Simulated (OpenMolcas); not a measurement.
# A workflow on triplet HNO2, part 2 of 2

OpenMolcas 26.06.

## (5) A single-point energy at SC-NEVPT2(2,2)/STO-3G (run 4)

step4.inp

```
* HNO2 NEVPT2
>>> EXPORT MOLCAS_PRINT=2

&GATEWAY
 BasLib=$CurrDir
 BasisSet
 O.STO-3G....
 O1 0.413650 0.047230 1.437260 angstrom
 O3 -0.362650 0.434660 -0.492650 angstrom
 End of Basis
 BasisSet
 N.STO-3G....
 N2 0.320150 -0.419400 0.377370 angstrom
 End of Basis
 BasisSet
 H.STO-3G....
 H4 -0.371140 -0.062490 -1.321980 angstrom
 End of Basis

&SEWARD

&RASSCF
 FileOrb=$CurrDir/step2.RasOrb
 Spin=3
 Nactel=2 0 0
 Inactive=11
 Ras2=2
 OrbListing=Nothing

&CASPT2
 SC-NEVPT2
 Frozen=3
```

The basis set STO-3G is read from a file made from the Basis Set Exchange's data (not shown).

Launch:

```bash
export MOLCAS_MEM=1860
pymolcas step4.inp > step4.log
```

Log:

```text
--- Start Module: gateway ---

                                              &GATEWAY

                       available to each process: 1.9 GB of memory, 1 thread

 Basis Set     1 Label: O.STO-3G....
 Basis set is read from library:.
 basistype.tbl is not found

 Basis Set     2 Label: N.STO-3G....
 Basis set is read from library:.
 basistype.tbl is not found

 Basis Set     3 Label: H.STO-3G....
 Basis set is read from library:.
 basistype.tbl is not found

++    Symmetry information:
      ---------------------

                    Character Table for C1

                             E
                    a        1  x, y, xy, Rz, z, xz, Ry, yz, Rx, I
--

++    Basis set information:
      ----------------------

      Basis set label: O.STO-3G.........

      Electronic valence basis set:
      ------------------
      Associated Effective Charge   8.000000 au
      Associated Actual Charge      8.000000 au
      Nuclear Model: Point charge

      Shell  nPrim  nBasis  Cartesian Spherical Contaminant
         s       6       2        X
         p       3       1        X

      Basis set label: N.STO-3G.........

      Electronic valence basis set:
      ------------------
      Associated Effective Charge   7.000000 au
      Associated Actual Charge      7.000000 au
      Nuclear Model: Point charge

      Shell  nPrim  nBasis  Cartesian Spherical Contaminant
         s       6       2        X
         p       3       1        X

      Basis set label: H.STO-3G.........

      Electronic valence basis set:
      ------------------
      Associated Effective Charge   1.000000 au
      Associated Actual Charge      1.000000 au
      Nuclear Model: Point charge

      Shell  nPrim  nBasis  Cartesian Spherical Contaminant
         s       3       1        X
--

++    Molecular structure info:
      -------------------------

                    ************************************************
                    **** Cartesian Coordinates / bohr, angstrom ****
                    ************************************************

     Center  Label                x              y              z                     x              y              z
        1      O1               0.781685       0.089252       2.716028              0.413650       0.047230       1.437260
        2      O3              -0.685309       0.821388      -0.930974             -0.362650       0.434660      -0.492650
        3      N2               0.604996      -0.792551       0.713126              0.320150      -0.419400       0.377370
        4      H4              -0.701353      -0.118089      -2.498180             -0.371140      -0.062490      -1.321980

                    ***************************************
                    *    InterNuclear Distances / bohr    *
                    ***************************************

               1 O1            2 O3            3 N2            4 H4
    1 O1       0.000000
    2 O3       3.998589        0.000000
    3 N2       2.195543        2.640597        0.000000
    4 H4       5.424975        1.827296        3.531846        0.000000

                    *******************************************
                    *    InterNuclear Distances / angstrom    *
                    *******************************************

               1 O1            2 O3            3 N2            4 H4
    1 O1       0.000000
    2 O3       2.115962        0.000000
    3 N2       1.161832        1.397344        0.000000
    4 H4       2.870773        0.966964        1.868972        0.000000

                    **************************************
                    *    Valence Bond Angles / degree    *
                    **************************************
                          Atom centers                 Phi
                      3 N2       2 O3       4 H4       102.95
                      1 O1       3 N2       2 O3       111.21

           ***************************************************************
           *              Valence Dihedral Angles / degree               *
           ***************************************************************
                    Atom centers                       Phi1     Phi2     Theta
           1 O1       3 N2       2 O3       4 H4        111.21   102.95  -180.00
--

            Nuclear Potential Energy             70.55386709 au

--- Stop Module: gateway /rc=_RC_ALL_IS_WELL_ ---

--- Start Module: seward ---

                                              &SEWARD

                       available to each process: 1.9 GB of memory, 1 thread

               SEWARD will generate:
                  Multipole Moment integrals up to order  2
                  Kinetic Energy integrals
                  Nuclear Attraction integrals (point charge)
                  One-Electron Hamiltonian integrals
                  Velocity integrals
                  Orbital angular momentum around (  0.1980   0.0712   0.7664 )
                  Velocity quadrupole around (  0.1980   0.0712   0.7664 )
                  Two-Electron Repulsion integrals

                   Integrals are discarded if absolute value <: 1.00E-14
                   Integral cutoff threshold is set to       <: 1.00E-16

            Nuclear Potential Energy             70.55386709 au

      Basis set specifications :
      Symmetry species         a
      Basis functions           16

--- Stop Module: seward /rc=_RC_ALL_IS_WELL_ ---

--- Start Module: rasscf ---

                                              &RASSCF

                       available to each process: 1.9 GB of memory, 1 thread

      Header of the ONEINT file:
      --------------------------

      OrdInt status: non-squared

      Cartesian coordinates in angstrom:
      -----------------------------------------------------
      No.  Label        X            Y            Z
      -----------------------------------------------------
       1   O1         0.41365000   0.04723000   1.43726000
       2   O3        -0.36265000   0.43466000  -0.49265000
       3   N2         0.32015000  -0.41940000   0.37737000
       4   H4        -0.37114000  -0.06249000  -1.32198000
      -----------------------------------------------------
      Nuclear repulsion energy =   70.55386709

++    Wave function specifications:
      -----------------------------

      Number of closed shell electrons          22
      Number of electrons in active shells       2
      Max number of holes in RAS1 space          0
      Max nr of electrons in RAS3 space          0
      Number of inactive orbitals               11
      Number of active orbitals                  2
      Number of secondary orbitals               3
      Spin quantum number                      1.0
      State symmetry                             1
--

++    Orbital specifications:
      -----------------------

      Symmetry species                           1
                                                 a
      Frozen orbitals                            0
      Inactive orbitals                         11
      Active orbitals                            2
      RAS1 orbitals                              0
      RAS2 orbitals                              2
      RAS3 orbitals                              0
      Secondary orbitals                         3
      Deleted orbitals                           0
      Number of basis functions                 16
--

++    CI expansion specifications:
      ----------------------------

      Number of CSFs                             1
      Number of determinants                     1
      Number of root(s) required                 1
      Root chosen for geometry opt.              1
      CI root used                               1

      highest root included in the CI            1
      max. size of the explicit Hamiltonian      1
--

++    Optimization specifications:
      ----------------------------

      RASSCF algorithm: Conventional
      Maximum number of macro iterations       200
      Maximum number of SX iterations          100
      Threshold for RASSCF energy            1.000E-08
      Threshold for max MO rotation          1.000E-01
      Threshold for max BLB element          1.000E-04
      Level shift parameter                  5.000E-01
      Make Quasi-Newton update
--

      The MO-coefficients are taken from the file:
      step2.RasOrb
      Title: RASSCF average (pseudo-natural) orbitals

      Total molecular charge    0.00

      ************************************************************************************************************************
      *                                            Wave function control section                                             *
      ************************************************************************************************************************

                                         RASSCF iterations: Energy and convergence statistics
                                         ----------------------------------------------------

          iter iter root      energy       change     param      element    value   shift minimum  type update hh:mm:ss
 Nr of preliminary CI iterations:   1
        1   1    3    1  -201.86460196    0.00E+00   1.48E-06   10  14 1 -2.78E-06   0.16   0.00    SX    NO    0:00:00
        2   1    2    1  -201.86460196   -2.27E-11  -9.02E-07   10  14 1 -1.22E-06   0.16   0.00    SX    NO    0:00:00
        3   1    2    1  -201.86460196   -5.49E-12  -5.33E-07   10  14 1 -5.99E-07   0.16   0.00    SX    NO    0:00:00
        4   1    2    1  -201.86460196   -1.56E-12  -3.25E-07   10  14 1 -2.83E-07   0.16   0.00    SX    NO    0:00:00
      Convergence after  4 iterations
        5   1    2    1  -201.86460196   -7.11E-13  -3.25E-07    6  12 1  1.50E-07   0.16   0.00    SX    NO    0:00:00

      ************************************************************************************************************************
                                                      Wave function printout:
                       occupation of active orbitals, and spin coupling of open shells (u,d: Spin up or down)
      ************************************************************************************************************************

      Note: transformation to natural orbitals
      has been made, which may change the order of the CSFs.

      printout of CI-coefficients larger than  0.05 for root  1
      energy=    -201.864602
      conf/sym  11     Coeff  Weight
             1  uu   1.00000 1.00000

      Natural orbitals and occupation numbers for root  1
      sym 1:   1.000000   1.000000

      ************************************************************************************************************************
      *                                                    Final results                                                     *
      ************************************************************************************************************************

++    Final optimization conditions:
      ------------------------------

      Average CI energy                            -201.86460196
      RASSCF energy for state  1                   -201.86460196
      Super-CI energy                                -0.00000000
      RASSCF energy change                           -0.00000000
      Max change in MO coefficients               4.356E-07
      Max non-diagonal density matrix element    -3.251E-07
      Maximum BLB matrix element                  1.499E-07
      (orbital pair   6,  12 in symmetry   1)
      Norm of electronic gradient            3.908E-07
--

      Final state energy(ies):
      ------------------------

::    RASSCF root number  1 Total energy:   -201.86460196
      Von Neumann Entropy (Root   1) =  1.00000

      Mulliken population analysis for root number:  1
      -----------------------------------------------

++    Molecular charges:
      ------------------

      Mulliken charges per centre
      ---------------------------

                O1      O3      N2      H4
      Total    8.0239  8.1997  7.0165  0.7599

      N-E     -0.0239 -0.1997 -0.0165  0.2401

      Total electronic charge=   24.000000

      Total            charge=   -0.000000
--

      Expectation values of various properties for root number:  1
      -----------------------------------------------------------

++    Molecular properties:
      ---------------------

      Charge (e):
                      =   -0.0000
      Dipole Moment (debye):
      Origin of the operator (angstrom)=    0.1048    0.0377    0.4055
                   X= -3.0009E-01               Y= -2.8673E-01               Z= -1.4496E+00           Total=  1.5079E+00
      Quadrupole Moment (debye*angstrom):
      Origin of the operator (angstrom)=    0.1048    0.0377    0.4055
                  XX= -1.4634E+01              XY=  6.2408E-01              XZ=  4.6123E-01              YY= -1.5378E+01
                  YZ=  5.8618E-01              ZZ= -1.2006E+01
      In traceless form (debye*angstrom)
                  XX= -9.4170E-01              XY=  9.3612E-01              XZ=  6.9184E-01              YY= -2.0588E+00
                  YZ=  8.7927E-01              ZZ=  3.0005E+00
--

      Mulliken spin population analysis for root number:  1
      ---------------------------------------------------

++    Molecular charges:
      ------------------

      Mulliken spin population per centre
      ---------------------------

                O1      O3      N2      H4
      Total    1.0352  0.1380  0.8252  0.0015

      Total electronic spin=    2.000000
--

      Average orbitals are written to the RASORB file
      Natural orbitals for root   1 are written to the RASORB.1 file
      Spin density orbitals for root   1 are written to the SPDORB.1 file

--- Stop Module: rasscf /rc=_RC_ALL_IS_WELL_ ---

--- Start Module: caspt2 ---

                                              &CASPT2

                       available to each process: 1.9 GB of memory, 1 thread

 ###############################################################################
 ###    WARNING: User changed nr of frozen orbitals.                         ###
 ###############################################################################

++    Wave function specifications:
      -----------------------------

      Number of closed shell electrons          16
      Number of electrons in active shells       2
      Max number of holes in RAS1 space          0
      Max number of electrons in RAS3 space      0
      Number of inactive orbitals                8
      Number of active orbitals                  2
      Number of secondary orbitals               3
      Spin quantum number                      1.0
      State symmetry                             1
      Number of CSFs                             1
      Number of CASSCF root(s) available         1
      NEVPT2 state passed to geometry opt.       1
      A file JOBMIX will be created
      This is a high spin open shell RHF reference function
--

++    Orbital specifications:
      -----------------------

      Symmetry species                           1
                                                 a
      Frozen orbitals                            3
      Inactive orbitals                          8
      Active orbitals                            2
      Secondary orbitals                         3
      Deleted orbitals                           0
      Number of basis functions                 16
--

++    NEVPT2 specifications:
      ----------------------

      Type of calculation                        SS-NEVPT2
      Internal contraction for energies          partially and strongly contracted
                                                 (PC-NEVPT2 and SC-NEVPT2)
      Denominator threshold for SC-NEVPT2        1.00E-09
      Fock operator                              state-specific
      0th-order Hamiltonian                      DYALL
      IPEA shift                                 0.00
      Real shift                                 0.00
      Imaginary shift                            0.00
      The input orbitals will be transformed to quasi-canonical
--

--------------------------------------------------------------------------------
 Estimated memory requirements:
  POLY3 :                   250042
  RHS:                      250773
  SIGMA :                   250864
  PRPCTL:                        0
 Available workspace:    232491935

++ NEVPT2 computation for group   1

********************************************************************************
 Multi-State initialization phase begins for group   1
--------------------------------------------------------------------------------
********************************************************************************
 Compute H0 matrices for state    1
--------------------------------------------------------------------------------
--------------------------------------------------------------------------------
 H0 matrices have been computed.

********************************************************************************
  NEVPT2 EQUATION SOLUTION
--------------------------------------------------------------------------------
 ###############################################################################
 ###    Location: AixRd                                                      ###
 ###    File: LUCIEX                                                         ###
 ###    Premature abort while reading buffer from disk                       ###
 ###    End of file reached                                                  ###
 ###############################################################################

--- Stop Module: caspt2 /rc=-6 ---

.########################.
.# Non-zero return code #.
.########################.

    Timing: Wall=1.43 User=1.02 System=0.32
```

It took 1.6 s on 1 thread of Intel Xeon Platinum 8488C (Sapphire Rapids), shared host; peak memory 0.37 GiB.

The program stopped with an error.

## (6) A single-point energy at MRCI(2,2)/STO-3G (run 5)

step5.inp

```
>>> EXPORT MOLCAS_PRINT=2
&gateway
baslib=$CurrDir
basisset
O.STO-3G....
O1 0.413650 0.047230 1.437260 angstrom
O3 -0.362650 0.434660 -0.492650 angstrom
End of Basis
basisset
N.STO-3G....
N2 0.320150 -0.419400 0.377370 angstrom
End of Basis
basisset
H.STO-3G....
H4 -0.371140 -0.062490 -1.321980 angstrom
End of Basis
&seward
&rasscf
fileorb=$CurrDir/step2.RasOrb
spin=3
nactel=2 0 0
inactive=11
ras2=2
orblisting=Nothing
&motra
lumorb
frozen=3
&guga
electrons=18
spin=3
inactive=8
active=2
ciall=1
&mrci
sdci
```

The basis set STO-3G is read from a file made from the Basis Set Exchange's data (not shown).

Launch:

```bash
export MOLCAS_MEM=1860
pymolcas step5.inp > step5.log
```

Log (excerpt; [...] marks lines left out):

```text
--- Start Module: gateway ---
[...]
--- Stop Module: gateway /rc=_RC_ALL_IS_WELL_ ---
[...]
      Basis functions           16
[...]
      Number of active orbitals                  2
[...]
      Spin quantum number                      1.0
[...]
      Active orbitals                            2
[...]
      Number of CSFs                             1
[...]
      Number of root(s) required                 1
[...]
      Convergence after  4 iterations
[...]
      printout of CI-coefficients larger than  0.05 for root  1
      energy=    -201.864602
      conf/sym  11     Coeff  Weight
             1  uu   1.00000 1.00000
      Natural orbitals and occupation numbers for root  1
      sym 1:   1.000000   1.000000
      ************************************************************************************************************************
      *                                                    Final results                                                     *
[...]
::    RASSCF root number  1 Total energy:   -201.86460196
[...]
      Dipole Moment (debye):
      Origin of the operator (angstrom)=    0.1048    0.0377    0.4055
                   X= -3.0009E-01               Y= -2.8673E-01               Z= -1.4496E+00           Total=  1.5079E+00
      Quadrupole Moment (debye*angstrom):
[...]
      *** WARNING: Default frozen orbitals is overwritten by user input.
      *** Default values:   3
[...]
--- Start Module: guga ---
[...]
--- Stop Module: guga /rc=_RC_ALL_IS_WELL_ ---
--- Start Module: mrci ---
[...]
       (But an ACPF correction will be computed)
       USE THE DEFAULT ACPF G-VALUE GFAC=  0.11111111111111110
[...]
                      CI ENERGY:  -201.99812802
[...]
                ACPF CORRECTION:    -0.01262743
[...]
      Total electronic charge=   24.000000
      Total            charge=   -0.000000
[...]
     ACPF CORRECTION:     -0.01262743
[...]
  CI State   1     Total energy:   -201.99812802     QDav:     -0.01437580     QACPF:     -0.01262743
[...]
--- Stop Module: mrci /rc=_RC_ALL_IS_WELL_ ---
[...]
```

It took 1.8 s on 1 thread of Intel Xeon Platinum 8488C (Sapphire Rapids), shared host; peak memory 0.37 GiB.

## (7) Summary of results

What follows sums up all 2 parts.

| quantity | value |
| --- | --- |
| run 1, UHF/STO-3G: total energy | -201.86948 Eh |
| run 1, UHF/STO-3G: dipole moment | 1.48 D |
| run 1, UHF/STO-3G: HOMO energy (highest over α and β) | -7.78 eV |
| run 1, UHF/STO-3G: LUMO energy (lowest over α and β) | 6.02 eV |
| run 1, UHF/STO-3G: ⟨S²⟩ | 2.021 |
| run 2, CASSCF(2,2)/STO-3G: total energy | -201.86460 Eh |
| run 2, CASSCF(2,2)/STO-3G: dipole moment (CASSCF density) | 1.51 D |
| run 3, CASPT2(2,2)/STO-3G: total energy | -201.97308 Eh |
| run 3, CASPT2(2,2)/STO-3G: dipole moment (CASSCF density) | 1.51 D |
| run 5, MRCI(2,2)/STO-3G: total energy | -201.99813 Eh |
| run 5, MRCI(2,2)/STO-3G: dipole moment (CASSCF density) | 1.51 D |
| run 4, SC-NEVPT2(2,2)/STO-3G | no result (crashed) |

Mulliken charges (run 1, UHF/STO-3G) run from -0.20 on O3 to +0.24 on H4. Mulliken charges (run 3, CASPT2(2,2)/STO-3G) of the CASSCF density run from -0.20 on O3 to +0.24 on H4. 1 of the 5 runs did not end normally.
